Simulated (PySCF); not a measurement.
# 1,2-dichloro-2-methylpropane (C4H8Cl2): runs on many settings, part 2 of 2

PySCF 2.14.0. Atoms count from 0. The steps go on from the part before.

### Step 4. NMR shieldings: PBE0/pcSseg-1

What the job is given:

```
{"job": {"kind": "nmr", "xc": "PBE0", "basis": "pcSseg-1", "pop": true, "scf": {"diis": false, "max_cycle": 67}}, "charge": 0, "multiplicity": 1}
C     -1.172152    -0.843230    -0.244178
C     -0.041848    -0.029906     0.365056
C      1.323345    -0.623535     0.057913
Cl    -0.259139    -0.036863     2.162985
C     -0.124248     1.442225    -0.022937
Cl     0.070035     1.654448    -1.780857
H     -1.124238    -1.873312     0.099048
H     -2.138064    -0.428372     0.034736
H     -1.085503    -0.829432    -1.328212
H      2.108753    -0.055120     0.550796
H      1.495527    -0.599822    -1.015766
H      1.372851    -1.654152     0.399547
H     -1.095144     1.860910     0.242816
H      0.669146     2.015686     0.456885
```

Level: GIAO PBE0/pcSseg-1 NMR shielding, non-relativistic, gas phase.

Standard output:

```text
final grid: 111304 points
cycle   1  E = -1077.0621131893  dE =  4.927e-01  |g| = 3.865e-01  |ddm| = 3.199e+00
cycle   2  E = -1077.0551931658  dE =  6.920e-03  |g| = 4.455e-01  |ddm| = 7.782e-01
cycle   3  E = -1077.0264620750  dE =  2.873e-02  |g| = 5.651e-01  |ddm| = 8.996e-01
cycle   4  E = -1076.9466257202  dE =  7.984e-02  |g| = 8.199e-01  |ddm| = 1.265e+00
cycle   5  E = -1076.7894123232  dE =  1.572e-01  |g| = 1.113e+00  |ddm| = 1.825e+00
cycle   6  E = -1076.2500341709  dE =  5.394e-01  |g| = 1.938e+00  |ddm| = 2.963e+00
cycle   7  E = -1075.2450661016  dE =  1.005e+00  |g| = 2.588e+00  |ddm| = 4.433e+00
cycle   8  E = -1067.1880338751  dE =  8.057e+00  |g| = 6.463e+00  |ddm| = 8.430e+00
cycle   9  E = -1051.0829900706  dE =  1.611e+01  |g| = 6.927e+00  |ddm| = 3.102e+01
cycle  10  E = -1013.0167222087  dE =  3.807e+01  |g| = 1.614e+01  |ddm| = 3.439e+01
[... 47 cycles left out ...]
cycle  58  E = -669.0395815856  dE = -9.087e+01  |g| = 3.180e+01  |ddm| = 7.821e+01
cycle  59  E = -578.1650465300  dE =  9.087e+01  |g| = 3.539e+01  |ddm| = 7.821e+01
cycle  60  E = -669.0395815856  dE = -9.087e+01  |g| = 3.180e+01  |ddm| = 7.821e+01
cycle  61  E = -578.1650465300  dE =  9.087e+01  |g| = 3.539e+01  |ddm| = 7.821e+01
cycle  62  E = -669.0395815856  dE = -9.087e+01  |g| = 3.180e+01  |ddm| = 7.821e+01
cycle  63  E = -578.1650465300  dE =  9.087e+01  |g| = 3.539e+01  |ddm| = 7.821e+01
cycle  64  E = -669.0395815856  dE = -9.087e+01  |g| = 3.180e+01  |ddm| = 7.821e+01
cycle  65  E = -578.1650465300  dE =  9.087e+01  |g| = 3.539e+01  |ddm| = 7.821e+01
cycle  66  E = -669.0395815856  dE = -9.087e+01  |g| = 3.180e+01  |ddm| = 7.821e+01
cycle  67  E = -578.1650465300  dE =  9.087e+01  |g| = 3.539e+01  |ddm| = 7.821e+01
SCF not converged, last energy = -578.1650465300
```

Wall time 48 s (1 thread of Arm Neoverse V1, shared host); peak memory 0.68 GiB.

**What went wrong.** The SCF swings between two densities 90.87 Eh apart: plain iteration without DIIS overshoots. The remedy is to turn DIIS on. Numbers printed on the way are no properties of the molecule.

### Step 5. TDDFT and polarisability: BHandHLYP/3-21G

Settings changed since step 4:

```diff
@@ -1,2 +1,2 @@
-{"job": {"kind": "nmr", "xc": "PBE0", "basis": "pcSseg-1", "pop": true, "scf": {"diis": false, "max_cycle": 67}}, "charge": 0, "multiplicity": 1}
+{"job": {"kind": "uv", "xc": "BHandHLYP", "basis": "3-21G", "nstates": 6, "ntriplets": 0, "tda": false, "scf": {"level_shift": 0.2}}, "charge": 0, "multiplicity": 1}
 C     -1.172152    -0.843230    -0.244178
```

Level: TDDFT BHandHLYP/3-21G, vertical, gas phase, core orbitals frozen in the response.

Standard output:

```text
final grid: 111304 points
cycle   1  E = -1072.1862502278  dE =  9.886e-02  |g| = 5.076e-01  |ddm| = 3.353e+00
cycle   2  E = -1072.2476827459  dE = -6.143e-02  |g| = 3.336e-01  |ddm| = 1.264e+00
cycle   3  E = -1072.2731160434  dE = -2.543e-02  |g| = 5.962e-02  |ddm| = 3.153e-01
cycle   4  E = -1072.2741593333  dE = -1.043e-03  |g| = 1.071e-02  |ddm| = 1.116e-01
cycle   5  E = -1072.2742064447  dE = -4.711e-05  |g| = 3.126e-03  |ddm| = 3.189e-02
cycle   6  E = -1072.2742117340  dE = -5.289e-06  |g| = 8.839e-04  |ddm| = 1.002e-02
cycle   7  E = -1072.2742123899  dE = -6.560e-07  |g| = 3.476e-04  |ddm| = 4.056e-03
cycle   8  E = -1072.2742124798  dE = -8.989e-08  |g| = 9.834e-05  |ddm| = 1.401e-03
cycle   9  E = -1072.2742124897  dE = -9.878e-09  |g| = 3.228e-05  |ddm| = 4.694e-04
cycle  10  E = -1072.2742124907  dE = -1.037e-09  |g| = 1.038e-05  |ddm| = 1.388e-04
cycle  11  E = -1072.2742124908  dE = -1.241e-10  |g| = 3.415e-06  |ddm| = 4.638e-05
level shift removed, Fock matrix diagonalised once more
converged SCF energy = -1072.2742124908

Static polarisability (au): isotropic 54.492, principal 44.500 45.892 73.083

Singlet excitations
state   eV       nm        f      main configurations
  1   7.7644    159.7   0.00324   H->L 0.87
  2   7.8094    158.8   0.00028   H-1->L 0.84
  3   8.0896    153.3   0.00108   H-2->L 0.66, H-2->L+1 0.23
  4   8.3245    148.9   0.00055   H-3->L 0.66, H->L+1 0.23
  5   9.7949    126.6   0.00565   H->L+1 0.56, H-3->L 0.26
  6   9.8985    125.3   0.00286   H-2->L+1 0.52, H-2->L 0.21, H-5->L 0.12
```

It took 7.2 s on 1 thread of Arm Neoverse V1, shared host.

Frontier orbitals and where they lie:

```tsv
orbital	eV	atoms
HOMO−3	-10.34	Cl5 56 %, Cl3 38 %
HOMO−2	-9.96	Cl5 76 %, Cl3 12 %, C4 4 %
HOMO−1	-9.82	Cl3 73 %, Cl5 9 %, C0 5 %
HOMO	-9.68	Cl3 51 %, Cl5 32 %, C1 6 %
LUMO	1.69	C1 30 %, Cl3 29 %, Cl5 17 %
LUMO+1	2.85	C4 37 %, Cl5 21 %, C1 14 %
LUMO+2	4.43	C4 13 %, C2 12 %, C0 12 %
```

With each of the 6 states as a Gaussian band of 0.4 eV half-width at 1/e, the curve within the window shown has maxima at 159 nm (ε 170), 127 nm (ε 340) L/(mol cm). Beyond the last state computed it falls off for lack of states. The curve at chosen wavelengths:

nm, ε (L/mol/cm) and a bar:
```
      122        149 #############
      124        264 #######################
      126        335 ##############################
      128        315 ############################
      130        225 ####################
      132        125 ###########
      134         55 #####
      136         20 #
      138          7 
      140          6 
      142         10 
      144         20 #
      146         36 ###
      149         69 ######
      151         96 ########
      153        125 ###########
      155        150 #############
      157        168 ###############
      159        172 ###############
      161        162 ##############
      163        138 ############
      165        108 #########
      167         77 #######
      169         51 ####
      171         31 ##
      173         17 #
```

Further results of this job:

```tsv
property	computed
dipole moment (D)	0.72
polarisability (Å³)	8.07
HOMO–LUMO gap (eV)	11.37
−ε(HOMO) (eV)	9.68
```

### Step 6. Ultraviolet spectrum: PBE0/def2-SVPD

Settings changed since step 5:

```diff
@@ -1,2 +1,2 @@
-{"job": {"kind": "uv", "xc": "BHandHLYP", "basis": "3-21G", "nstates": 6, "ntriplets": 0, "tda": false, "scf": {"level_shift": 0.2}}, "charge": 0, "multiplicity": 1}
+{"job": {"kind": "uv", "xc": "PBE0", "basis": "def2-SVPD", "nstates": 3, "ntriplets": 5, "tda": true}, "charge": 0, "multiplicity": 1}
 C     -1.172152    -0.843230    -0.244178
```

With the program's defaults for keys left out, this is: TDA PBE0/def2-SVPD, vertical, gas phase, core orbitals frozen in the response.

Standard output:

```text
coarse grid: 12552 points
cycle   1  E = -1076.6317175788  dE =  4.372e-01  |g| = 3.676e-01  |ddm| = 6.358e+00
cycle   2  E = -1076.6257745474  dE =  5.943e-03  |g| = 4.181e-01  |ddm| = 1.573e+00
cycle   3  E = -1076.6673219427  dE = -4.155e-02  |g| = 6.237e-02  |ddm| = 7.603e-01
cycle   4  E = -1076.6681925449  dE = -8.706e-04  |g| = 2.431e-02  |ddm| = 1.807e-01
cycle   5  E = -1076.6683421006  dE = -1.496e-04  |g| = 5.284e-03  |ddm| = 6.473e-02
cycle   6  E = -1076.6683495438  dE = -7.443e-06  |g| = 8.454e-04  |ddm| = 1.476e-02
final grid: 111304 points
cycle   7  E = -1076.7831222246  dE = -4.051e-05  |g| = 7.432e-03  |ddm| = 1.342e-01
cycle   8  E = -1076.7831132614  dE =  8.963e-06  |g| = 9.467e-03  |ddm| = 3.884e-02
cycle   9  E = -1076.7831364307  dE = -2.317e-05  |g| = 1.338e-03  |ddm| = 2.193e-02
cycle  10  E = -1076.7831368805  dE = -4.499e-07  |g| = 1.951e-04  |ddm| = 3.053e-03
cycle  11  E = -1076.7831368890  dE = -8.484e-09  |g| = 5.510e-05  |ddm| = 4.767e-04
cycle  12  E = -1076.7831368898  dE = -7.490e-10  |g| = 1.242e-05  |ddm| = 1.457e-04
converged SCF energy = -1076.7831368898

Static polarisability (au): isotropic 77.378, principal 69.592 70.910 91.634

Singlet excitations
state   eV       nm        f      main configurations
  1   7.0853    175.0   0.01549   H->L 0.93
  2   7.1672    173.0   0.00085   H-1->L 0.84
  3   7.3345    169.0   0.00096   H-2->L 0.78

Triplet excitations (Tamm-Dancoff, eV): 6.4020 6.4396 6.6441 6.8515 7.7681
```

Run time: 21 s. Hardware: 1 thread of Arm Neoverse V1, shared host; peak memory 0.83 GiB.

In short: HOMO -8.54 eV, LUMO 0.03 eV; lowest singlet 7.09 eV.

### Step 7. Run by run: spin-spin couplings

Couplings (Hz), each a mean over the pairs like the one named, with basis size and wall time:

```tsv
run	C4–H12	C0–H6	C1–C4	C0–C1	H6–H7	H12–H13	C1–H12	functions	time
wB97X-D/def2-TZVP	139.0	113.6	35.4	33.3	-11.3	-9.5	-3.7	246	67 s
B3LYP/def2-SVP in chloroform	200.7	171.9	92.8	91.2	-11.6	-9.9	-5.7	132	18 s
```

### Step 8. Run by run: electronic excitations

Excitations and ground-state properties, with basis size and wall time:

```tsv
run	lowest singlet (eV)	brightest (eV)	f	gap (eV)	α (Å³)	μ (D)	functions	time
BHandHLYP/3-21G	7.76	9.79	0.006	11.37	8.07	0.72	78	7.2 s
PBE0/def2-SVPD	7.09	7.09	0.015	8.56	11.47	0.67	198	21 s
```

### Step 9. Results

The summary covers parts 1 to 2.

| quantity | value |
| --- | --- |
| largest coupling of the table (wB97X-D/def2-TZVP) | ¹J(C,H) C4–H12, 139.0 Hz (mean over like pairs) |
| lowest singlet (BHandHLYP/3-21G) | 7.76 eV (160 nm), f = 0.003 |
| brightest single state of those computed | state 5, 9.79 eV, f = 0.006 |
| range of J(C4,H12), mean over like pairs | 139.0 to 200.7 Hz |
| range of the lowest singlet | 7.09 to 7.76 eV |
| property runs in this session | 5, of which 1 failed and 0 gave unsound results |

**Reading.** Single values in the summary come from the first sound run of each kind (wB97X-D/def2-TZVP; BHandHLYP/3-21G), which need not be the best level. In the run at wB97X-D/def2-TZVP, the largest coupling of the table is C4–H12 (mean over like pairs), 139.0 Hz, of which the Fermi-contact term gives 137.8 Hz. Couplings across rotatable bonds belong to this one conformer; where others are populated, the observed values are averages. The lowest singlet, at 7.76 eV, is HOMO→LUMO 0.87 and is weak; of the 6 states computed, the strongest absorption comes from state 5 at 9.79 eV. At BHandHLYP/3-21G, states above −ε(HOMO) (9.68 eV) lie where TDDFT describes them poorly and they hang on the basis; the brightest is among them. The basis of BHandHLYP/3-21G has no diffuse functions, so Rydberg states are missing and the high states are unreliable. The coupling C4–H12, as a mean over pairs of its kind, runs from 139.0 Hz (wB97X-D/def2-TZVP) to 200.7 Hz (B3LYP/def2-SVP in chloroform). The lowest singlet runs from 7.09 eV (PBE0/def2-SVPD) to 7.76 eV (BHandHLYP/3-21G), while the orbital gap spans 8.56 to 11.37 eV. Some runs use the Tamm-Dancoff approximation and others full TDDFT, which shifts states apart from functional and basis. The lowest state need not be the same one in every run. The runs solved for a few states only, so the brightest column depends on that window. Couplings from bases without tight functions are rough.
